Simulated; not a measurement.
One change: `C[C@@H]1O[C@H]1F` becomes `F[C@H]1O[C@@H]1Cl`.

PBE0-D4/def2-TZVP geometries, multiplicity 1.

| property | `C[C@@H]1O[C@H]1F` |
| --- | --- |
| HOMO–LUMO gap (ωB97M-V/def2-TZVPP) / eV | 13.73 |
| HOMO–LUMO gap (PBE/def2-TZVPP) / eV | 7.53 |
| LUMO energy (PBE/def2-TZVPP) / eV | 0.65 |
| LUMO energy (ωB97M-V/def2-TZVPP) / eV | 2.82 |
| HOMO–LUMO gap (B3LYP/def2-TZVPP) / eV | 9.35 |
| HOMO energy (B3LYP/def2-TZVPP) / eV | -8.29 |

**Question.** Give the same properties after the change, and the shifts. (An estimate is asked.)

**Answer.** The calculation gave: 
| property | `F[C@H]1O[C@@H]1Cl` | shift |
| --- | --- | --- |
| HOMO–LUMO gap (ωB97M-V/def2-TZVPP) / eV | 13.77 | 0.04 |
| HOMO–LUMO gap (PBE/def2-TZVPP) / eV | 6.76 | -0.77 |
| LUMO energy (PBE/def2-TZVPP) / eV | -0.50 | -1.15 |
| LUMO energy (ωB97M-V/def2-TZVPP) / eV | 2.77 | -0.05 |
| HOMO–LUMO gap (B3LYP/def2-TZVPP) / eV | 8.80 | -0.55 |
| HOMO energy (B3LYP/def2-TZVPP) / eV | -8.48 | -0.19 |

With PBE0 the HOMO falls by 0.18 eV and the LUMO falls by 0.79 eV, so the gap narrows by about 0.61 eV. PBE moves the HOMO by -0.38 eV and ωB97M-V by -0.08 eV. The zero-point energy changes by -97.3 kJ/mol with -9 modes.

B3LYP here is the variant with VWN-RPA as its local correlation; programs differ in this.

Positive LUMOs are unbound, so they and the gaps depend on the basis.

Wall-clock times of runs on species here (7 to 10 atoms): PBE0-D4/def2-TZVPP single point (2 runs), 1.9 to 2.2 s each; B97M-V/def2-TZVPP single point (2 runs), 7 s each; PBE0-D4/def2-TZVP relaxation (2 runs), 18 to 23 s each; PBE0-D4/def2-TZVP vibrational analysis (2 runs), 95 to 98 s each. They ran on 2 to 4 threads of Arm Neoverse V1 or Intel Xeon Platinum 8375C. The hosts were shared, and the program was a development build.
